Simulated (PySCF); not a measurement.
# NClO (SMILES O=NCl) at 6 levels

We compute a comparison of 6 runs (HF/STO-3G, B3LYP/6-31G*, B2PLYP/cc-pVTZ, BHLYP/cc-pVTZ, SCS-MP2/cc-pVTZ, CCSD(T)/cc-pVTZ) of NClO. The job is set up through a Python script.

The calculation is run with PySCF 2.14.0.

9 further runs of the same task are left out: 5 that didn't finish, 4 set aside as unsound or not needed. Runs told in other sessions of the task aren't counted.

### Step 1. The structure to begin with

The species is NClO (3 atoms), meant as a singlet with charge 0. As SMILES, `O=NCl`. The N2–Cl3 distance was set to 3.946 Å, away from the relaxed value. At this shape a bond of the SMILES string is far longer than usual.

Bond lengths: O1–N2 1.163 Å.

### Step 2. A single-point energy at HF/STO-3G (run 1)

Input file calc.py:

```python
from pyscf import gto, scf

system = gto.M(
    atom='O 2.204041 -2.040617 0.993257; N 1.214451 -2.265967 0.424537; Cl -1.001310 0.877440 -0.456580',
    charge=0,
    basis='sto-3g',
    max_memory=1860,
    verbose=4,
)

calc0 = scf.RHF(system)
calc0.conv_tol = 1e-10
calc0.kernel()
if not calc0.converged:
    calc0 = calc0.newton().run(calc0.mo_coeff, calc0.mo_occ)

e_final = calc0.e_tot
print('E = %.10f Eh' % e_final)
```

Launch:

```sh
$ OMP_NUM_THREADS=1 python calc.py
```

Log:

```text
PySCF version 2.14.0

[... 78 lines left out ...]
converged SCF energy = -581.885047371821
E = -581.8850473718 Eh
```

Run time: 0.68 s. Hardware: 1 thread of Arm Neoverse V2, shared host; peak memory 0.1 GiB.

### Step 3. The energy at B3LYP/6-31G(d) (spherical functions) (run 2)

Input file mol.xyz:

```xyz
3
ClNO
O      2.204041    -2.040617     0.993257
N      1.214451    -2.265967     0.424537
Cl    -1.001310     0.877440    -0.456580
```

Input file run.py:

```python
from pyscf import gto, dft

system = gto.Mole()
system.atom = 'mol.xyz'
system.basis = '6-31g*'
system.verbose = 3
system.max_memory = 1860
system.build()

mf = dft.RKS(system)
mf.xc = 'b3lyp'
mf.grids.level = 5
mf.conv_tol = 1e-10
mf.kernel()
if not mf.converged:
    mf = mf.newton().run(mf.mo_coeff, mf.mo_occ)

e_final = mf.e_tot
print('E = %.10f Eh' % e_final)
```

Launch:

```sh
$ OMP_NUM_THREADS=1 python run.py
```

Log:

```text
SCF not converged.
SCF energy = -585.549488302045
converged SCF energy = -589.992947188006
E = -589.9929471880 Eh
```

It took 60 s on 1 thread of Arm Neoverse V2, shared host; peak memory 0.3 GiB.

Runs 3 to 4 aren't shown in full; the table further down has their settings and results.

### Step 4. A single-point energy at SCS-MP2/cc-pVTZ (run 5)

Edit mol.xyz of step 3 so:

```diff
@@ -1,3 +1,3 @@
 3
-ClNO
+
 O      2.204041    -2.040617     0.993257
```

Input file input.py:

```python
from pyscf import gto, mp

mol = gto.M(
    atom='mol.xyz',
    basis='cc-pvtz',
    charge=0,
    verbose=4,
    max_memory=1860,
)

mf = mol.RHF()
mf.conv_tol = 1e-10
mf.kernel()
if not mf.converged:
    mf = mf.newton().run(mf.mo_coeff, mf.mo_occ)

pt = mp.MP2(mf, frozen=7).run()
e_final = mf.e_tot + 1.2 * pt.e_corr_os + pt.e_corr_ss / 3
print('E = %.10f Eh' % e_final)
```

Launch:

```sh
$ OMP_NUM_THREADS=1 python input.py
```

Log:

```text
PySCF version 2.14.0

[... 81 lines left out ...]
converged SCF energy = -588.630836680106
[... 1 line left out ...]
******** <class 'pyscf.mp.mp2.RMP2'> ********
nocc = 9, nmo = 87
frozen orbitals 7
E(RMP2) = -589.318066240824  E_corr = -0.687229560718077
E(SCS-RMP2) = -589.307436235877  E_corr = -0.67659955577158
E_corr(same-spin) = -0.170856827411668
E_corr(oppo-spin) = -0.516372733306409
E = -589.3074362359 Eh
```

Wall time 2.3 s (1 thread of Arm Neoverse V2, shared host); peak memory 0.22 GiB.

### Step 5. A single-point energy at CCSD(T)/cc-pVTZ (run 6)

Input file geometry.xyz:

```xyz
3

O      2.204041    -2.040617     0.993257
N      1.214451    -2.265967     0.424537
Cl    -1.001310     0.877440    -0.456580
```

Input file run.py:

```python
from pyscf import gto, cc

mol = gto.Mole()
mol.atom = 'geometry.xyz'
mol.verbose = 3
mol.max_memory = 1860
mol.basis = 'cc-pvtz'
mol.build()

mf = mol.RHF()
mf.conv_tol = 1e-10
mf.kernel()
if not mf.converged:
    mf = mf.newton().run(mf.mo_coeff, mf.mo_occ)

mycc = cc.CCSD(mf, frozen=7)
mycc.kernel()
e_t = mycc.ccsd_t()
energy = mycc.e_tot + e_t
print(f'total energy: {energy:.8f} hartree')
```

Launch:

```sh
$ OMP_NUM_THREADS=1 python run.py
```

Log:

```text
converged SCF energy = -588.630836680106
E(CCSD) = -589.3094209870646  E_corr = -0.6785843069589874
CCSD(T) correction = -0.1288691957728
total energy: -589.43829018 hartree
```

It took 50 s on 1 thread of Arm Neoverse V2, shared host; peak memory 0.51 GiB.

### Step 6. Overview of the runs

| run | level | integration grid | frozen core orbitals | energy (Eh) | dipole moment (D) of the reference | HOMO energy (eV) | LUMO energy (eV) | wall time |
| --- | --- | --- | --- | --- | --- | --- | --- | --- |
| 1 | HF/STO-3G | – | – | -581.885047 | 8.85 | -5.29 | -1.57 | 0.68 s |
| 2 | B3LYP/6-31G* (spherical functions) | 5 | – | -589.992947 | 7.19 | -7.03 | -6.14 | 60 s |
| 3 | B2PLYP/cc-pVTZ | 5 | 7 | -589.882100 | 8.55 | -7.71 | -5.41 | 20 s |
| 4 | BHLYP/cc-pVTZ | 5 | – | -589.961470 | 8.34 | -7.87 | -5.69 | 41 s |
| 5 | SCS-MP2/cc-pVTZ | – | 7 | -589.307436 | 12.41 | -8.28 | -4.03 | 2.3 s |
| 6 | CCSD(T)/cc-pVTZ | – | 7 | -589.438290 | 12.41 | -8.28 | -4.03 | 50 s |

### Step 7. Results

```
                                          quantity          value
                               run 6: total energy  -589.43829 Eh
       run 6: dipole moment (Hartree–Fock density)        12.41 D
        run 6: HOMO energy (Hartree–Fock orbitals)       -8.28 eV
        run 6: LUMO energy (Hartree–Fock orbitals)       -4.03 eV
      run 6: HOMO–LUMO gap (Hartree–Fock orbitals)        4.25 eV
run 6: correlation energy (7 core orbitals frozen)     -807.5 mEh
                             run 6: (T) correction    -128.87 mEh
                              run 6: T1 diagnostic          0.115
```

In words: Over runs 1, 2, 3, 4 the dipole moment (its size) runs from 7.19 D (B3LYP/6-31G*) to 8.85 D (HF/STO-3G). The two ends differ in method and basis. Over runs 1, 2, 3, 4 the HOMO–LUMO gap runs from 0.90 eV (B3LYP/6-31G*) to 3.71 eV (HF/STO-3G). Totals of different functionals can't be ranked against each other. In run 6 the T1 diagnostic is large, so a single reference may not serve. In run 1 the basis is minimal, so the values are rough. In all runs a closed-shell determinant meets a far-stretched bond; if it breaks into open shells, such a determinant describes it badly, and no broken-symmetry solution was shown. All runs together took 2.9 min, the longest 60 s.
